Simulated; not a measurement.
## How far each method lies from full CI for GeN, quartet

Geometry: that of the GeN, doublet, kept fixed. The doublet lies 2.3 eV lower here.

```yaml
atoms:
  - { symbol: Ge, position_ang: [0.0000, 0.0000, 0.0000] }
  - { symbol: N, position_ang: [0.0000, 0.0000, 1.7388] }
```

Basis cc-pVDZ. Correlated methods freeze the noble-gas cores and the filled d shells of p-block atoms, which leaves 9 electrons in 26 orbitals. R marks a restricted (for open shells ROHF) determinant, U an unrestricted one. Active spaces: valence = (9e, 8o) chosen from the atoms' valence shells. No spin–orbit coupling is included, and no scalar relativity.

Full CI is exact within this basis and frozen core; it isn't the basis-set limit. The frozen core follows each run's orbitals, which can shift R against U totals by a few meV for light atoms and by up to 0.1 eV past Ca.

Coupled cluster chose its determinant by trial CCSD, here up to 0.48 eV above the lowest Hartree–Fock solution of its kind, and MP2 stands on that determinant too. The determinant fills πx and πy unequally, so it is a mixture of Σ and Δ, which weighs on every level built on one determinant.

```
UHF ⟨S²⟩                            : 3.782
⟨S²⟩ of the determinant under UCCSD : 3.857
T1 diagnostic (RCCSD)               : 0.0626
largest doubles amplitude (RCCSD)   : 0.112
```

```
                   level  E − E(full CI) (meV)  share of correlation (%)    wall time
                    RMP2                  1567                     74.61            –
                  RCCSD*                   609                     90.13            –
               RCCSD(T)*                   359                     94.18         11 s
                BCCD(T)*                   357                     94.22         10 s
                 RCCSDT*                   107                     98.27            –
              RCCSDT(Q)*                   -24                    100.40         17 s
                RCCSDTQ*                     5                     99.92  30 s (H100)
  CASSCF (valence space)                  4190                     32.11            –
  NEVPT2 (valence space)                   831                     86.53        6.5 s
  MRCISD (valence space)                   284                     95.39            –
MRCISD+Q (valence space)                    26                     99.58          7 s
```

An asterisk marks runs whose energy the program itself flagged as in doubt.

The correlation energy at full CI, counted from the determinant under the R cluster runs, is -6.172 eV. That run took 57 s on 5 threads of AMD EPYC 7R13 with a whole H100 80 GB, shared host over 149,645,104 determinants.

Run but not shown, since their state or frozen core can't be matched to the reference's or they repeat it: RHF, UHF, UMP2, UCCSD, UCCSD(T), UCCSDT, UCCSDT(Q), UCCSDTQ.

Times hold each run's SCF and search for its determinant on a shared host, so for small cases they say little of a method's own cost; rows without a card ran on 1 thread of AMD EPYC 7R13.

More than 5 meV below full CI, which no variational method can be: RCCSDT(Q).

The full-CI state has the irrep A1 of C2v, in the program's axes (one component, if the state is degenerate).

Natural occupations of full CI about the gap: 1.968 1.908 1.438 1.432 1.017 0.552 0.546 0.037 0.014 0.014; effectively unpaired electrons, Σ n²(2−n)², 3.63. No single determinant describes this state well, so single-reference rows can miss without a flag.
